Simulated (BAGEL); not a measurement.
**HF/3-21G (density fitting with qzvpp-jkfit) run of CH8AlN (SMILES [H][Al]([H])([H])<-[NH2]C)**

Aim: the vertical ionisation energy of CH8AlN at HF/3-21G (density fitting with qzvpp-jkfit), from 2 runs. 

The results are computed with BAGEL 1.2.2.

## (1) The structure to begin with

CH8AlN has 11 atoms, charge 0, and is taken as a singlet. SMILES: `[H][Al]([H])([H])<-[NH2]C`. Geometry: a GFN2-xTB relaxation, a rough one for these elements and not checked as a minimum.

Bond lengths: Al1–N2 2.045 Å, N2–C3 1.462 Å, N2–H4 1.019 Å, N2–H5 1.019 Å, C3–H6 1.093 Å, C3–H7 1.089 Å, C3–H8 1.089 Å, Al1–H9 1.571 Å, Al1–H10 1.571 Å, Al1–H11 1.573 Å. Some angles: Al1–N2–C3 111.7°, Al1–N2–H4 109.2°, Al1–N2–H5 108.8°, C3–N2–H4 110.2°, C3–N2–H5 110.2°, N2–Al1–H9 98.8°, N2–Al1–H10 98.6°, N2–Al1–H11 95.9°, N2–C3–H6 112.8°, N2–C3–H7 108.6°.

## (2) A single-point energy at HF/3-21G (density fitting with qzvpp-jkfit)

Input file input.json:

```json
{ "bagel" : [

{
  "title" : "molecule",
  "basis" : "3-21g",
  "df_basis" : "qzvpp-jkfit",
  "angstrom" : true,
  "geometry" : [
    { "atom" : "Al", "xyz" : [   -0.228910,   -0.372980,   -1.548970 ] },
    { "atom" : "N", "xyz" : [   -0.260040,   -0.444740,    0.494120 ] },
    { "atom" : "C", "xyz" : [    0.423760,    0.704220,    1.085500 ] },
    { "atom" : "H", "xyz" : [    0.174980,   -1.312080,    0.805550 ] },
    { "atom" : "H", "xyz" : [   -1.229600,   -0.476370,    0.806520 ] },
    { "atom" : "H", "xyz" : [    0.415960,    0.684390,    2.178010 ] },
    { "atom" : "H", "xyz" : [    1.452320,    0.716430,    0.729140 ] },
    { "atom" : "H", "xyz" : [   -0.060530,    1.613900,    0.734530 ] },
    { "atom" : "H", "xyz" : [    1.327020,   -0.388720,   -1.766180 ] },
    { "atom" : "H", "xyz" : [   -0.989030,    0.987290,   -1.747500 ] },
    { "atom" : "H", "xyz" : [   -1.025930,   -1.711340,   -1.770740 ] }
  ]
},
{ "title" : "hf" },
{ "title" : "print", "file" : "orbitals.molden", "orbitals" : true }

]}
```

On the command line:

```console
BAGEL_NUM_THREADS=1 BAGEL input.json > input.out
```

Log:

```text
* using 1 threads per process

  ===============================================================
  ===============================================================

  *** Geometry ***

  { "atom" : "Al", "xyz" : [     -0.432577,     -0.704830,     -2.927129 ] },
  { "atom" : "N", "xyz" : [     -0.491404,     -0.840437,      0.933751 ] },
  { "atom" : "C", "xyz" : [      0.800790,      1.330783,      2.051298 ] },
  { "atom" : "H", "xyz" : [      0.330664,     -2.479472,      1.522269 ] },
  { "atom" : "H", "xyz" : [     -2.323607,     -0.900209,      1.524102 ] },
  { "atom" : "H", "xyz" : [      0.786050,      1.293310,      4.115842 ] },
  { "atom" : "H", "xyz" : [      2.744487,      1.353856,      1.377875 ] },
  { "atom" : "H", "xyz" : [     -0.114385,      3.049829,      1.388061 ] },
  { "atom" : "H", "xyz" : [      2.507704,     -0.734574,     -3.337596 ] },
  { "atom" : "H", "xyz" : [     -1.868996,      1.865708,     -3.302296 ] },
  { "atom" : "H", "xyz" : [     -1.938727,     -3.233964,     -3.346214 ] },

  Number of auxiliary basis functions:      424

  Since a DF basis is specified, we compute 2- and 3-index integrals:
    o Being stored without compression. Storage requirement is 0.007 GB

  Number of basis functions:       47
  Number of electrons      :       34

    * METHOD: MOLECULE                             0.12

  *** RHF ***

  === Nuclear Repulsion ===
   114.2742620534

      * DIIS with orbital gradients will be used.

  === RHF iteration (3-21g) ===
      0       -336.96911115          0.01783136           0.02
      1       -337.02354878          0.00657297           0.02
      2       -337.03024838          0.00189440           0.03
      3       -337.03087304          0.00015799           0.03
      4       -337.03088122          0.00005003           0.02
      5       -337.03088208          0.00001067           0.02
      6       -337.03088214          0.00000241           0.02
      7       -337.03088214          0.00000024           0.02
      8       -337.03088214          0.00000004           0.02
      9       -337.03088214          0.00000001           0.02
     10       -337.03088214          0.00000000           0.02
    * SCF iteration converged.

    * Permanent dipole moment:
           (   -0.056373,    -0.077139,    -2.206734) a.u.

    * METHOD: HF                                   0.36

    * METHOD: PRINT                                0.00

  ===============================================================
```

It took 0.65 s on 1 thread of Arm Neoverse V2, shared host; peak memory 0.081 GiB.

## (3) The doublet cation at the same level

Input file calc.json:

```json
{ "bagel": [

{
  "title": "molecule",
  "basis": "3-21g",
  "df_basis": "qzvpp-jkfit",
  "angstrom": true,
  "geometry": [
    { "atom": "Al", "xyz": [   -0.228910,   -0.372980,   -1.548970 ] },
    { "atom": "N", "xyz": [   -0.260040,   -0.444740,    0.494120 ] },
    { "atom": "C", "xyz": [    0.423760,    0.704220,    1.085500 ] },
    { "atom": "H", "xyz": [    0.174980,   -1.312080,    0.805550 ] },
    { "atom": "H", "xyz": [   -1.229600,   -0.476370,    0.806520 ] },
    { "atom": "H", "xyz": [    0.415960,    0.684390,    2.178010 ] },
    { "atom": "H", "xyz": [    1.452320,    0.716430,    0.729140 ] },
    { "atom": "H", "xyz": [   -0.060530,    1.613900,    0.734530 ] },
    { "atom": "H", "xyz": [    1.327020,   -0.388720,   -1.766180 ] },
    { "atom": "H", "xyz": [   -0.989030,    0.987290,   -1.747500 ] },
    { "atom": "H", "xyz": [   -1.025930,   -1.711340,   -1.770740 ] }
  ]
},
{
  "title": "uhf",
  "charge": 1,
  "nopen": 1
},
{
  "title": "print",
  "file": "orbitals.molden",
  "orbitals": true
}

]}
```

On the command line:

```console
BAGEL_NUM_THREADS=1 BAGEL calc.json > calc.out
```

Log:

```text
* using 1 threads per process

  ===============================================================
  ===============================================================

  *** Geometry ***

  { "atom" : "Al", "xyz" : [     -0.432577,     -0.704830,     -2.927129 ] },
  { "atom" : "N", "xyz" : [     -0.491404,     -0.840437,      0.933751 ] },
  { "atom" : "C", "xyz" : [      0.800790,      1.330783,      2.051298 ] },
  { "atom" : "H", "xyz" : [      0.330664,     -2.479472,      1.522269 ] },
  { "atom" : "H", "xyz" : [     -2.323607,     -0.900209,      1.524102 ] },
  { "atom" : "H", "xyz" : [      0.786050,      1.293310,      4.115842 ] },
  { "atom" : "H", "xyz" : [      2.744487,      1.353856,      1.377875 ] },
  { "atom" : "H", "xyz" : [     -0.114385,      3.049829,      1.388061 ] },
  { "atom" : "H", "xyz" : [      2.507704,     -0.734574,     -3.337596 ] },
  { "atom" : "H", "xyz" : [     -1.868996,      1.865708,     -3.302296 ] },
  { "atom" : "H", "xyz" : [     -1.938727,     -3.233964,     -3.346214 ] },

  Number of auxiliary basis functions:      424

  Since a DF basis is specified, we compute 2- and 3-index integrals:
    o Being stored without compression. Storage requirement is 0.007 GB

  Number of basis functions:       47
  Number of electrons      :       34

    * METHOD: MOLECULE                             0.12

  *** Open-shell HF ***

  === Nuclear Repulsion ===
   114.2742620534

      * DIIS with orbital gradients will be used.

  === UHF iteration (3-21g) ===
      0       -336.60058614          0.03470659           0.04
      1       -336.67517318          0.01305238           0.04
      2       -336.68560340          0.00714986           0.04
      3       -336.68837135          0.00227463           0.04
      4       -336.68972420          0.00086419           0.04
      5       -336.68994747          0.00031087           0.04
      6       -336.68998283          0.00015941           0.04
      7       -336.69000550          0.00008594           0.04
      8       -336.69001999          0.00001853           0.04
      9       -336.69002177          0.00000801           0.04
     10       -336.69002216          0.00000516           0.05
     11       -336.69002235          0.00000229           0.05
     12       -336.69002238          0.00000102           0.05
     13       -336.69002239          0.00000046           0.04
     14       -336.69002239          0.00000016           0.04
     15       -336.69002239          0.00000006           0.04
     16       -336.69002239          0.00000004           0.04
     17       -336.69002239          0.00000003           0.04
     18       -336.69002239          0.00000003           0.04
     19       -336.69002239          0.00000002           0.04
     20       -336.69002239          0.00000002           0.04
     21       -336.69002239          0.00000001           0.04
    * SCF iteration converged.

    * S^2 (UHF) is 0.7681

    * Permanent dipole moment:
           (    0.764918,     1.287929,     0.009054) a.u.

    * METHOD: UHF                                  1.06

    * METHOD: PRINT                                0.00

  ===============================================================
```

Wall time 1.4 s (1 thread of Arm Neoverse V2, shared host); peak memory 0.081 GiB.

## (4) Results

Level: HF/3-21G (density fitting with qzvpp-jkfit).

| quantity | value |
| --- | --- |
| singlet CH8AlN: total energy | -337.03088 Eh |
| singlet CH8AlN: dipole moment | 5.61 D |
| singlet CH8AlN: HOMO energy | -10.37 eV |
| singlet CH8AlN: LUMO energy | 3.64 eV |
| singlet CH8AlN: HOMO–LUMO gap | 14.01 eV |
| doublet cation: total energy | -336.69002 Eh |
| doublet cation: ⟨S²⟩ | 0.768 |
| vertical ionisation energy (to the doublet cation) | 9.275 eV |

In words: The vertical ionisation energy comes to 9.28 eV (895 kJ/mol). −ε(HOMO) before ionisation, 10.37 eV, is 1.10 eV above this ionisation energy.
